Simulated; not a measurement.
**CH4Al: composite energy at a relaxed geometry, by script**

A script is to give a composite energy at a relaxed geometry; the system is CH4Al.

Computed with an electronic-structure code, driven from Python. The levels of theory stand in the script.

### 1 Starting point

Bond lengths: C1–Al2 1.978 Å, C1–H3 1.168 Å, C1–H4 1.074 Å, C1–H5 1.159 Å, Al2–H6 1.602 Å. Angles: C1–Al2–H6 121.3°, Al2–C1–H3 109.2°, Al2–C1–H4 110.0°, Al2–C1–H5 108.8°, H3–C1–H4 115.0°, H3–C1–H5 103.6°, H4–C1–H5 109.9°.

The script holds or builds the structure itself.

### 2 The script

The input, ch4al_composite.py:

```python
"""A composite energy for CH4Al: DFT geometry, MP2 basis limit, coupled-cluster correction."""

import itertools

import dft
from ase import Atoms
from ase.data import atomic_numbers, covalent_radii
import numpy as np

BASIS = "def2-SVP"
XC = "B3LYP"

atoms = Atoms(["C", "Al", "H", "H", "H", "H"], positions=[
    [-0.1421, -0.407, -0.5088],
    [0.9618, 0.7412, 0.6646],
    [-1.2181, -0.4925, -0.0616],
    [0.3545, -1.3439, -0.6785],
    [-0.3085, 0.1396, -1.5167],
    [0.3945, 1.2986, 2.0548],
])
molecule = dft.Crystal.molecule_from_ase(atoms)

model = (
    molecule.calculation()
    .basis(gaussian=BASIS)
    .functional(XC)
    .spin("collinear", total=1)
)
symbols = [site.symbol for site in molecule.cartesian_sites]
start = np.array([site.position_ang for site in molecule.cartesian_sites], dtype=float)
report = model.relax(force_tolerance=0.01).run().report
end = np.array(report["positions_ang"])
# pairs closer than 1.2 times the sum of covalent radii, before or after
radius = [covalent_radii[atomic_numbers[s]] for s in symbols]
span = lambda where, i, j: np.linalg.norm(where[i] - where[j])
bonded = [(i, j) for i, j in itertools.combinations(range(len(symbols)), 2) if min(span(start, i, j), span(end, i, j)) < 1.2 * (radius[i] + radius[j])]
print("pair        before    after (A)")
for i, j in bonded:
    print(f"{symbols[i]}{i}-{symbols[j]}{j}".ljust(10), f"{span(start, i, j):8.4f} {span(end, i, j):8.4f}")

minimum = dft.Crystal.molecule()
for symbol, place in zip(symbols, end):
    minimum = minimum.atom(symbol, place.tolist())
at_minimum = minimum.calculation().spin("collinear", total=1)
# MP2 extrapolated to the basis limit, plus the small-basis difference CCSD(T) - MP2
level = lambda method, basis: at_minimum.basis(gaussian=basis).correlation(method).run().report
small, large, cluster = level("mp2", "cc-pVDZ"), level("mp2", "cc-pVTZ"), level("ccsd_t", "cc-pVDZ")
corr = lambda each: (each["free_energy_ev"] - each["reference_energy_ev"]) / 27.211386246
mp2_limit = (27 * corr(large) - 8 * corr(small)) / 19
pieces = {"HF / cc-pVTZ": large["reference_energy_ev"] / 27.211386246, "MP2 correlation, DZ-TZ limit": mp2_limit, "CCSD(T) - MP2 / cc-pVDZ": corr(cluster) - corr(small)}
for name, value in pieces.items():
    print(f"{name:32s} {value:14.6f} Ha")
print(f"{'sum':32s} {sum(pieces.values()):14.6f} Ha")
print("T1 diagnostic", round(cluster["correlation"]["coupled_cluster"]["t1_diagnostic"], 4))
```

### 3 The calls as engine input

The package turns the script's settings into the engine's input (first run):

```yaml
crystal:
  periodic: [false, false, false]
  atoms:
    - { symbol: C, position_ang: [-0.1421, -0.407, -0.5088] }
    - { symbol: Al, position_ang: [0.9618, 0.7412, 0.6646] }
    - { symbol: H, position_ang: [-1.2181, -0.4925, -0.0616] }
    - { symbol: H, position_ang: [0.3545, -1.3439, -0.6785] }
    - { symbol: H, position_ang: [-0.3085, 0.1396, -1.5167] }
    - { symbol: H, position_ang: [0.3945, 1.2986, 2.0548] }
basis:
  gaussian:
    orbitals: def2-SVP
hamiltonian:
  xc: b3lyp
magnetization:
  spin_polarized: true
  initial_magnetization: 1.0
relax:
  f_tol: 0.01
```

### 4 The run

The run is started by

```console
python ch4al_composite.py
```

Output:

```text
pair        before    after (A)
C0-Al1       1.9783   1.9791
C0-H2        1.1684   1.1059
C0-H3        1.0739   1.1007
C0-H4        1.1586   1.1059
Al1-H5       1.6016   1.6116
HF / cc-pVTZ                        -282.097477 Ha
MP2 correlation, DZ-TZ limit          -0.263881 Ha
CCSD(T) - MP2 / cc-pVDZ               -0.037185 Ha
sum                                 -282.398543 Ha
T1 diagnostic 0.012
```

Wall time 28 s (1 thread of Arm Neoverse V1, shared host); peak memory 0.26 GiB.

### 5 The relaxation of run 0, step by step

The steps of the relaxation:

| step | energy from step 1 (eV) | largest force component (eV/Å) |
| --- | --- | --- |
| 1 | 0.0000 | 2.2960 |
| 2 | -0.1463 | 0.7012 |
| 3 | -0.1561 | 0.1071 |
| 4 | -0.1614 | 0.1070 |
| 5 | -0.1688 | 0.0677 |
| 6 | -0.1284 | 0.5897 |
| 7 | -0.1722 | 0.0125 |
| 8 | -0.1716 | 0.1470 |
| 9 | -0.1731 | 0.0072 |
| 10 | -0.1733 | 0.0431 |
| 11 | -0.1723 | 0.1085 |
| 12 | -0.1735 | 0.0007 |

Step 1 is the start. Steps 6, 8, 11 were tried and not accepted.

Before: Bond lengths: C1–Al2 1.978 Å, C1–H3 1.168 Å, C1–H4 1.074 Å, C1–H5 1.159 Å, Al2–H6 1.602 Å. Angles: C1–Al2–H6 121.3°, Al2–C1–H3 109.2°, Al2–C1–H4 110.0°, Al2–C1–H5 108.8°, H3–C1–H4 115.0°, H3–C1–H5 103.6°, H4–C1–H5 109.9°.

After: Bond lengths: C1–Al2 1.979 Å, C1–H3 1.106 Å, C1–H4 1.101 Å, C1–H5 1.106 Å, Al2–H6 1.612 Å. Angles: C1–Al2–H6 117.4°, Al2–C1–H3 109.3°, Al2–C1–H4 114.6°, Al2–C1–H5 109.3°, H3–C1–H4 108.2°, H3–C1–H5 106.8°, H4–C1–H5 108.2°.

Run 0 is this relaxation; the runs after it count from 1.

### 6 Run by run

From the records of these 3 runs:

| run | basis | method | energy (eV) | <S²> | iterations in all | CPU time (s) |
| --- | --- | --- | --- | --- | --- | --- |
| 1 | cc-pVDZ | mp2 | -7681.0500 | 0.75 | 15 | 0.36 |
| 2 | cc-pVTZ | mp2 | -7682.9316 | 0.75 | 11 | 1.4 |
| 3 | cc-pVDZ | ccsd_t | -7682.0619 | 0.75 | 67 | 2.3 |

### 7 Outcome

| quantity | value |
| --- | --- |
| T1 diagnostic | 0.012 |
| composite energy | -282.398543 Ha |
| runs compared | 3 |

**Reading.** All 3 runs converged (11 to 67 cycles). A T1 diagnostic under about 0.02 supports a single-reference treatment, as here. Run 0: After 8 moves the largest shift is 0.491 Å, of atom 6 (H). Caveats:
- The sum leaves out core correlation, relativity, the Hartree-Fock basis error and zero-point energy; a DZ-TZ extrapolation is rough.
- The species is open-shell (spin multiplicity 2).
- b3lyp holds the VWN-RPA fit, as in Gaussian; the form of ORCA and Turbomole is b3lyp5.
- Inner cores stay frozen, so this is valence correlation.
- For Al to Cl the sets with a tight d function, cc-pV(X+d)Z, are usual.
- An extrapolation from small basis sets is rough.
